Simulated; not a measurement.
System: C₅H₁₁O, net charge 0, doublet state. It need not be the lowest isomer of its formula. 
Geometry from a B3LYP-D3(BJ)/def2-TZVP optimisation:
```xyz
17

C      2.9517     0.0742    -0.2688
C      1.7084    -0.3551     0.5049
C      0.4224     0.2534    -0.0472
C     -0.8344    -0.1753     0.7381
C     -2.1119     0.3657     0.2060
O     -2.5750    -0.0767    -1.0086
H      2.8826    -0.2213    -1.3184
H      3.8558    -0.3762     0.1452
H      3.0767     1.1592    -0.2399
H      1.8162    -0.0741     1.5578
H      1.6258    -1.4471     0.4900
H      0.3040    -0.0289    -1.0981
H      0.4946     1.3454    -0.0319
H     -0.7298     0.1381     1.7806
H     -0.8776    -1.2740     0.7551
H     -2.4181     1.3855     0.3988
H     -2.2480    -0.9703    -1.1689
```
Charge 0, spin multiplicity 2.


Property: enthalpy of formation at 298 K (from the atomisation energy, B3LYP-D3(BJ)/def2-TZVP harmonic zero-point and thermal terms from the program, and the atoms' enthalpies of formation in the G2/97 table; no spin-orbit terms, and no core term in the frozen-core levels), in kcal/mol. Correlated levels leave the core frozen unless marked. UHF or UKS for open shells. No spin-orbit coupling. Non-relativistic. The coupled-cluster limit lacks core correlation, which all-electron functionals hold. CBS marks a two-point X^-3 extrapolation of the correlation energy; Hartree-Fock from the larger set. The bracket is a focal-point correction in the basis named.

| level | program | enthalpy of formation at 298 K (kcal/mol) |
|---|---|---|
| BLYP-D4/def2-TZVPD | unnamed code + dftd4 | -20.7 |
| r2SCAN-D4/def2-TZVPD | unnamed code + dftd4 | -32.2 |
| PBE0-D3(BJ)/def2-TZVP | unnamed code + dftd3 | -38.0 |
| B2GP-PLYP-D4/def2-TZVPD | unnamed code + dftd4 | -5.9 |
| MP2/cc-pVDZ | unnamed code | 68.7 |

Task: Predict the RI-MP2/CBS(cc-pVTZ,cc-pVQZ)+[CCSD(T)-MP2]/cc-pVTZ result.

Result: -26.5 kcal/mol
